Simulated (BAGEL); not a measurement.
# [SiH3]− (SMILES [SiH3-]) at 4 levels

Aim: a comparison of 4 runs (B3LYP/6-31G*, B3LYP/cc-pVTZ, PBE0/cc-pVTZ, RI-MP2/cc-pVTZ) of [SiH3]−. 

The results are computed with BAGEL 1.2.2.

### Step 1. Starting point

[SiH3]−: 4 atoms, total charge -1, spin state singlet. As SMILES, `[SiH3-]`. Geometry: relaxed at PBE0-D4/def2-TZVPD.

Bond lengths: Si1–H2 1.546 Å, Si1–H3 1.546 Å, Si1–H4 1.546 Å. Angles: H2–Si1–H3 94.1°, H2–Si1–H4 94.1°, H3–Si1–H4 94.1°.

### Step 2. A single-point energy at B3LYP/6-31G(d) (density fitting with qzvpp-jkfit, spherical functions) (run 1)

The input, job.json:

```json
{ "bagel": [

{
  "title": "molecule",
  "basis": "6-31gs.json",
  "df_basis": "qzvpp-jkfit",
  "angstrom": true,
  "geometry": [
    { "atom": "Si", "xyz": [    0.539700,   -0.050700,   -0.300900 ] },
    { "atom": "H", "xyz": [    0.426600,    0.622300,    1.085900 ] },
    { "atom": "H", "xyz": [   -0.298500,   -1.283700,    0.106800 ] },
    { "atom": "H", "xyz": [   -0.667800,    0.712200,   -0.891800 ] }
  ]
},
{
  "title": "ks",
  "xc_func": "b3lyp",
  "charge": -1
},
{
  "title": "print",
  "file": "orbitals.molden",
  "orbitals": true
}

]}
```

The basis set 6-31G* is read from a file made from the Basis Set Exchange's data (not shown).

The run is started by

```
BAGEL_NUM_THREADS=1 BAGEL job.json > job.out
```

The log of the run:

```text
* using 1 threads per process

  ===============================================================
  ===============================================================

  *** Geometry ***

  { "atom" : "Si", "xyz" : [      1.019885,     -0.095809,     -0.568619 ] },
  { "atom" : "H", "xyz" : [      0.806157,      1.175977,      2.052054 ] },
  { "atom" : "H", "xyz" : [     -0.564083,     -2.425841,      0.201823 ] },
  { "atom" : "H", "xyz" : [     -1.261959,      1.345863,     -1.685258 ] },

  Number of auxiliary basis functions:      182

  Since a DF basis is specified, we compute 2- and 3-index integrals:
    o Being stored without compression. Storage requirement is 0.001 GB

  Number of basis functions:       24
  Number of electrons      :       17

    * METHOD: MOLECULE                             0.03

  *** Kohn-Sham DFT ***

    * Removing 4346 points whose weight is below 1.00e-10
    * Grid points: 55278

  === Nuclear Repulsion ===
    15.0809836817

       - DIIS with orbital gradients will be used.

  === KS iteration (b3lyp / 6-31gs.json) ===
      0       -287.19150192          0.10243619           0.05
      1       -290.08222045          0.07867748           0.05
      2       -290.60448066          0.06674610           0.04
      3       -291.26735250          0.00609381           0.04
      4       -291.26986668          0.00172142           0.04
      5       -291.27010282          0.00008649           0.04
      6       -291.27010429          0.00000663           0.04
      7       -291.27010430          0.00000064           0.04
      8       -291.27010430          0.00000007           0.04
      9       -291.27010430          0.00000003           0.04
     10       -291.27010430          0.00000000           0.04
    * SCF iteration converged.

    * Permanent dipole moment:
           (    0.233685,    -0.021957,    -0.130421) a.u.

    * METHOD: KS                                   0.58

    * METHOD: PRINT                                0.00

  ===============================================================
```

It took 0.72 s on 1 thread of Arm Neoverse V1, shared host; peak memory 0.1 GiB.

### Step 3. A single-point energy at B3LYP/cc-pVTZ (density fitting with qzvpp-jkfit) (run 2)

The input, job.json:

```json
{ "bagel" : [

{
  "title" : "molecule",
  "basis" : "cc-pvtz.json",
  "df_basis" : "qzvpp-jkfit",
  "angstrom" : "true",
  "geometry" : [
    { "atom" : "Si", "xyz" : [       0.539700,      -0.050700,      -0.300900 ] },
    { "atom" : "H", "xyz" : [       0.426600,       0.622300,       1.085900 ] },
    { "atom" : "H", "xyz" : [      -0.298500,      -1.283700,       0.106800 ] },
    { "atom" : "H", "xyz" : [      -0.667800,       0.712200,      -0.891800 ] }
  ]
},

{
  "title" : "ks",
  "xc_func" : "b3lyp",
  "charge" : -1
},

{
  "title" : "print",
  "file" : "orbitals.molden",
  "orbitals" : "true"
}

]}
```

The basis set cc-pVTZ is read from a file made from the Basis Set Exchange's data (not shown).

The run is started by

```
BAGEL_NUM_THREADS=1 BAGEL job.json > job.out
```

The log of the run:

```text
* using 1 threads per process

  ===============================================================
  ===============================================================

  *** Geometry ***

  { "atom" : "Si", "xyz" : [      1.019885,     -0.095809,     -0.568619 ] },
  { "atom" : "H", "xyz" : [      0.806157,      1.175977,      2.052054 ] },
  { "atom" : "H", "xyz" : [     -0.564083,     -2.425841,      0.201823 ] },
  { "atom" : "H", "xyz" : [     -1.261959,      1.345863,     -1.685258 ] },

  Number of auxiliary basis functions:      182

  Since a DF basis is specified, we compute 2- and 3-index integrals:
    o Being stored without compression. Storage requirement is 0.008 GB

  Number of basis functions:       76
  Number of electrons      :       17

    * METHOD: MOLECULE                             0.04

  *** Kohn-Sham DFT ***

    * Removing 4346 points whose weight is below 1.00e-10
    * Grid points: 55278

  === Nuclear Repulsion ===
    15.0809836817

       - DIIS with orbital gradients will be used.

  === KS iteration (b3lyp / cc-pvtz.json) ===
      0       -268.80801451          0.07459264           0.12
      1       -233.81914704          0.24520956           0.12
      2       -272.22551101          0.08735817           0.12
      3       -288.70079726          0.09337762           0.12
      4       -289.75540491          0.06947753           0.12
      5       -290.76216506          0.03769709           0.12
      6       -291.19961936          0.01724839           0.12
      7       -291.30482083          0.00346982           0.12
      8       -291.30954881          0.00030827           0.12
      9       -291.30958367          0.00003972           0.12
     10       -291.30958409          0.00000704           0.12
     11       -291.30958410          0.00000230           0.12
     12       -291.30958411          0.00000114           0.12
     13       -291.30958411          0.00000005           0.12
     14       -291.30958411          0.00000001           0.12
     15       -291.30958411          0.00000000           0.12
    * SCF iteration converged.

    * Permanent dipole moment:
           (    0.012835,    -0.001204,    -0.007281) a.u.

    * METHOD: KS                                   2.17

    * METHOD: PRINT                                0.01

  ===============================================================
```

Run time: 2.4 s. Hardware: 1 thread of Arm Neoverse V1, shared host; peak memory 0.21 GiB.

Run 3 isn't shown in full; the table further down has it.

### Step 4. A single-point energy at RI-MP2/cc-pVTZ (density fitting with qzvpp-jkfit) (run 4)

The input, calc.json:

```json
{ "bagel" : [

{
  "title" : "molecule",
  "basis" : "cc-pvtz.json",
  "df_basis" : "qzvpp-jkfit",
  "angstrom" : "true",
  "geometry" : [
    { "atom" : "Si", "xyz" : [    0.539700,   -0.050700,   -0.300900 ] },
    { "atom" : "H", "xyz" : [    0.426600,    0.622300,    1.085900 ] },
    { "atom" : "H", "xyz" : [   -0.298500,   -1.283700,    0.106800 ] },
    { "atom" : "H", "xyz" : [   -0.667800,    0.712200,   -0.891800 ] }
  ]
},
{
  "title" : "hf",
  "charge" : -1
},
{
  "title" : "mp2",
  "charge" : -1,
  "ncore" : 5
}

]}
```

The basis set cc-pVTZ is read from a file made from the Basis Set Exchange's data (not shown).

The run is started by

```
BAGEL_NUM_THREADS=1 BAGEL calc.json > calc.out
```

The log of the run:

```text
* using 1 threads per process

  ===============================================================
  ===============================================================

  *** Geometry ***

  { "atom" : "Si", "xyz" : [      1.019885,     -0.095809,     -0.568619 ] },
  { "atom" : "H", "xyz" : [      0.806157,      1.175977,      2.052054 ] },
  { "atom" : "H", "xyz" : [     -0.564083,     -2.425841,      0.201823 ] },
  { "atom" : "H", "xyz" : [     -1.261959,      1.345863,     -1.685258 ] },

  Number of auxiliary basis functions:      182

  Since a DF basis is specified, we compute 2- and 3-index integrals:
    o Being stored without compression. Storage requirement is 0.008 GB

  Number of basis functions:       76
  Number of electrons      :       17

    * METHOD: MOLECULE                             0.04

  *** RHF ***

  === Nuclear Repulsion ===
    15.0809836817

      * DIIS with orbital gradients will be used.

  === RHF iteration (cc-pvtz.json) ===
      0       -290.59216974          0.01265494           0.01
      1       -290.63677113          0.00337936           0.01
      2       -290.64054633          0.00111373           0.01
      3       -290.64123135          0.00017398           0.01
      4       -290.64125109          0.00004165           0.01
      5       -290.64125241          0.00000515           0.01
      6       -290.64125243          0.00000154           0.01
      7       -290.64125244          0.00000024           0.01
      8       -290.64125244          0.00000005           0.01
      9       -290.64125244          0.00000001           0.01
     10       -290.64125244          0.00000000           0.01
    * SCF iteration converged.

    * Permanent dipole moment:
           (    0.048456,    -0.004546,    -0.027170) a.u.

    * METHOD: HF                                   0.14

  *** RHF ***

  === Nuclear Repulsion ===
    15.0809836817

      * DIIS with orbital gradients will be used.

  === RHF iteration (cc-pvtz.json) ===
      0       -290.64125244          0.00000000           0.01
    * SCF iteration converged.

    * Permanent dipole moment:
           (    0.048456,    -0.004546,    -0.027170) a.u.

  === DF-MP2 calculation ===

    * freezing 5 orbitals
    * 3-index integral transformation done
    * assembly done

      MP2 correlation energy:   -0.1498120639      0.00

      MP2 total energy:       -290.7910645012

    * METHOD: MP2                                  0.03

  ===============================================================
```

Wall time 0.34 s (1 thread of Arm Neoverse V1, shared host).

### Step 5. All runs side by side

| run | level | frozen core orbitals | energy (Eh) | HOMO energy (eV) | LUMO energy (eV) | HOMO–LUMO gap (eV) | wall time |
| --- | --- | --- | --- | --- | --- | --- | --- |
| 1 | B3LYP/6-31G* (density fitting with qzvpp-jkfit, spherical functions) | – | -291.270104 | 0.94 | 7.10 | 6.16 | 0.72 s |
| 2 | B3LYP/cc-pVTZ (density fitting with qzvpp-jkfit) | – | -291.309584 | 0.68 | 6.58 | 5.90 | 2.4 s |
| 3 | PBE0/cc-pVTZ (density fitting with qzvpp-jkfit) | – | -291.153200 | 0.47 | 6.74 | 6.27 | 2.2 s |
| 4 | RI-MP2/cc-pVTZ (density fitting with qzvpp-jkfit) | 5 | -290.791065 | – | – | – | 0.34 s |

### Step 6. What came out

```
                                          quantity          value
                               run 4: total energy  -290.79106 Eh
run 4: correlation energy (5 core orbitals frozen)     -149.8 mEh
```

In words: Among the like runs compared (one geometry, species and surroundings), the HOMO–LUMO gap runs from 5.90 eV (B3LYP/cc-pVTZ) to 6.27 eV (PBE0/cc-pVTZ). The empty levels of an anion lie above zero and hang on the basis. Totals of different functionals can't be ranked against each other. In runs 1, 2, 3 the HOMO lies above zero, so the outermost electron may be held by the basis alone. All runs together took 5.6 s, the longest 2.4 s.
